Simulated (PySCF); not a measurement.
# triplet C3H5Cl: levels of theory compared

Aim: a comparison of 6 runs (UHF/STO-3G, UHF/3-21G, UB3LYP/6-31G*, U-wB97M-V/def2-SVP, UB2PLYP/def2-SVP, USCS-MP2/def2-SVP) of triplet C3H5Cl. 

The calculation is run with PySCF 2.14.0.

1 further run of the same task is left out (set aside as unsound or not needed).

### Step 1. The system as given

C3H5Cl: 9 atoms, total charge 0, spin state triplet. As SMILES of the parent species, `C=C(C)Cl`. The shape is that of a PBE0-D4/def2-TZVP optimisation. That shape belongs to the parent species and isn't relaxed for this state.

Bond lengths: C1–C2 1.323 Å, C2–C3 1.486 Å, C2–Cl4 1.739 Å, C1–H5 1.081 Å, C1–H6 1.083 Å, C3–H7 1.093 Å, C3–H8 1.093 Å, C3–H9 1.091 Å. Some angles: C1–C2–C3 126.4°, C1–C2–Cl4 119.8°, C3–C2–Cl4 113.8°, C2–C1–H5 122.1°, C2–C1–H6 119.5°, C2–C3–H7 110.6°, C2–C3–H8 110.6°, C2–C3–H9 110.3°, H5–C1–H6 118.4°, H7–C3–H8 107.3°.

### Step 2. A single-point energy at UHF/STO-3G (run 1)

The input, input.py:

```python
from pyscf import gto, scf

mol = gto.Mole()
mol.atom = '''
C   -0.231310   1.302260  -0.474160
C   -0.190530  -0.019610  -0.427330
C    0.323140  -0.847030   0.695450
Cl  -0.777200  -0.951810  -1.773520
H   -0.621600   1.834610  -1.330690
H    0.135450   1.878140   0.367040
H   -0.459760  -1.507750   1.076110
H    1.148070  -1.480680   0.360190
H    0.673750  -0.208140   1.506920
'''
mol.spin = 2
mol.basis = 'sto-3g'
mol.max_memory = 1860
mol.verbose = 4
mol.build()

calc0 = scf.UHF(mol)
calc0.conv_tol = 1e-10
calc0.kernel()
if not calc0.converged:
    calc0 = calc0.newton().run(calc0.mo_coeff, calc0.mo_occ)

e_final = calc0.e_tot
print('Final energy', e_final)
```

Command:

```sh
OMP_NUM_THREADS=1 python input.py
```

Standard output:

```text
PySCF version 2.14.0

[... 44 lines left out ...]
WARN: HOMO 0.177022556728016 >= LUMO -0.199906536687028
[... 50 lines left out ...]
converged SCF energy = -569.532329888  <S^2> = 2.0253202  2S+1 = 3.0168329
Final energy -569.5323298879998
```

It took 0.58 s on 1 thread of Arm Neoverse V2, shared host; peak memory 0.1 GiB.

### Step 3. The energy at UHF/3-21G (run 2)

The input, input.xyz:

```xyz
9
C3H5Cl
C     -0.231310     1.302260    -0.474160
C     -0.190530    -0.019610    -0.427330
C      0.323140    -0.847030     0.695450
Cl    -0.777200    -0.951810    -1.773520
H     -0.621600     1.834610    -1.330690
H      0.135450     1.878140     0.367040
H     -0.459760    -1.507750     1.076110
H      1.148070    -1.480680     0.360190
H      0.673750    -0.208140     1.506920
```

The input, run.py:

```python
from pyscf import gto, scf

system = gto.M(
    atom='input.xyz',
    basis='3-21g',
    charge=0,
    verbose=4,
    spin=2,
    max_memory=1860,
)

calc0 = scf.UHF(system)
calc0.conv_tol = 1e-10
calc0.kernel()
if not calc0.converged:
    calc0 = calc0.newton().run(calc0.mo_coeff, calc0.mo_occ)

e_tot = calc0.e_tot
print('Final energy', e_tot)
```

Command:

```sh
OMP_NUM_THREADS=1 python run.py
```

Standard output:

```text
PySCF version 2.14.0

[... 44 lines left out ...]
WARN: HOMO 0.0834325236338529 >= LUMO -0.242365339287386
[... 54 lines left out ...]
converged SCF energy = -573.008602318718  <S^2> = 2.0249405  2S+1 = 3.0165812
Final energy -573.0086023187182
```

Run time: 0.68 s. Hardware: 1 thread of Arm Neoverse V2, shared host; peak memory 0.11 GiB.

### Step 4. The energy at UB3LYP/6-31G(d) (spherical functions) (run 3)

The input, input.py:

```python
from pyscf import gto, dft

mol = gto.Mole()
mol.atom = '''
C     -0.231310     1.302260    -0.474160
C     -0.190530    -0.019610    -0.427330
C      0.323140    -0.847030     0.695450
Cl    -0.777200    -0.951810    -1.773520
H     -0.621600     1.834610    -1.330690
H      0.135450     1.878140     0.367040
H     -0.459760    -1.507750     1.076110
H      1.148070    -1.480680     0.360190
H      0.673750    -0.208140     1.506920
'''
mol.spin = 2
mol.verbose = 4
mol.basis = '6-31g*'
mol.max_memory = 1860
mol.build()

mf = dft.UKS(mol, xc='b3lyp')
mf.conv_tol = 1e-10
mf.grids.level = 5
mf.kernel()
if not mf.converged:
    mf = mf.newton().run(mf.mo_coeff, mf.mo_occ)

e_final = mf.e_tot
print('E = %.10f Eh' % e_final)
```

Command:

```sh
OMP_NUM_THREADS=1 python input.py
```

Standard output:

```text
PySCF version 2.14.0

[... 64 lines left out ...]
[... the frontier-level lines of each cycle are left out ...]
[... 17 lines left out ...]
[... 17 lines left out ...]
[... 17 lines left out ...]
[... 1 line left out ...]
cycle= 11 E= -577.341447674951  delta_E= -1.42e-10  |g|= 3.87e-06  |ddm|= 2.84e-05


cycle= 12 E= -577.341447674962  delta_E= -1.09e-11  |g|= 1.08e-06  |ddm|= 8.9e-06


Extra cycle  E= -577.341447674964  delta_E= -2.16e-12  |g|= 7.55e-07  |ddm|= 2.18e-06
converged SCF energy = -577.341447674964  <S^2> = 2.0067989  2S+1 = 3.0045292
E = -577.3414476750 Eh
```

It took 28 s on 1 thread of Arm Neoverse V2, shared host; peak memory 0.38 GiB.

Runs 4 to 5 aren't shown in full; the table further down has their settings and results.

### Step 5. A single-point energy at USCS-MP2/def2-SVP (run 6)

The input, run.py:

```python
from pyscf import gto, mp

mol = gto.Mole()
mol.atom = '''
C   -0.231310   1.302260  -0.474160
C   -0.190530  -0.019610  -0.427330
C    0.323140  -0.847030   0.695450
Cl  -0.777200  -0.951810  -1.773520
H   -0.621600   1.834610  -1.330690
H    0.135450   1.878140   0.367040
H   -0.459760  -1.507750   1.076110
H    1.148070  -1.480680   0.360190
H    0.673750  -0.208140   1.506920
'''
mol.basis = 'def2-svp'
mol.charge = 0
mol.verbose = 3
mol.spin = 2
mol.max_memory = 1860
mol.build()

mf = mol.UHF()
mf.conv_tol = 1e-10
mf.kernel()
if not mf.converged:
    mf = mf.newton().run(mf.mo_coeff, mf.mo_occ)

pt = mp.MP2(mf, frozen=8).run()
e_final = mf.e_tot + 1.2 * pt.e_corr_os + pt.e_corr_ss / 3
print('E = %.10f Eh' % e_final)
```

Command:

```sh
OMP_NUM_THREADS=1 python run.py
```

Standard output:

```text
WARN: HOMO 0.0704003600931298 >= LUMO -0.246147735326574

converged SCF energy = -575.635048861913  <S^2> = 2.0246272  2S+1 = 3.0163735
E(UMP2) = -576.137400403751  E_corr = -0.502351541838621
E(SCS-UMP2) = -576.131575601882  E_corr = -0.496526739969172
E = -576.1315756019 Eh
```

Wall time 2.5 s (1 thread of Arm Neoverse V2, shared host); peak memory 0.2 GiB.

### Step 6. The series

```tsv
run	level	integration grid	nlc grid	energy (Eh)	dipole moment (D) of the reference	HOMO energy (eV)	LUMO energy (eV)	wall time
1	UHF/STO-3G	–	–	-569.532330	2.13	-5.51	4.13	0.58 s
2	UHF/3-21G	–	–	-573.008602	2.13	-6.71	1.04	0.68 s
3	UB3LYP/6-31G* (spherical functions)	5	–	-577.341448	1.35	-2.64	–	28 s
4	U-wB97M-V/def2-SVP	5	1	-577.022402	1.13	-5.07	-1.85	2.3 min
5	UB2PLYP/def2-SVP	5	–	-576.825869	1.34	-4.29	-2.21	38 s
6	USCS-MP2/def2-SVP	–	–	-576.131576	1.68	-6.54	1.01	2.5 s
```

### Step 7. Results

| quantity | value |
| --- | --- |
| run 6: total energy | -576.13158 Eh |
| run 6: dipole moment (Hartree–Fock density) | 1.68 D |
| run 6: HOMO energy (Hartree–Fock orbitals) (highest over α and β) | -6.54 eV |
| run 6: LUMO energy (Hartree–Fock orbitals) (lowest over α and β) | 1.01 eV |
| run 6: correlation energy (8 core orbitals frozen) | -496.5 mEh |
| run 6: ⟨S²⟩ of the reference determinant | 2.025 |

**Reading.** Over runs 1, 2, 3, 4, 5 the dipole moment (its size) runs from 1.13 D (U-wB97M-V/def2-SVP) to 2.13 D (UHF/3-21G). The two ends differ in method and basis. Totals of different functionals can't be ranked against each other. In run 1 the basis is minimal, so the values are rough. All runs together took 3.5 min, the longest 2.3 min.
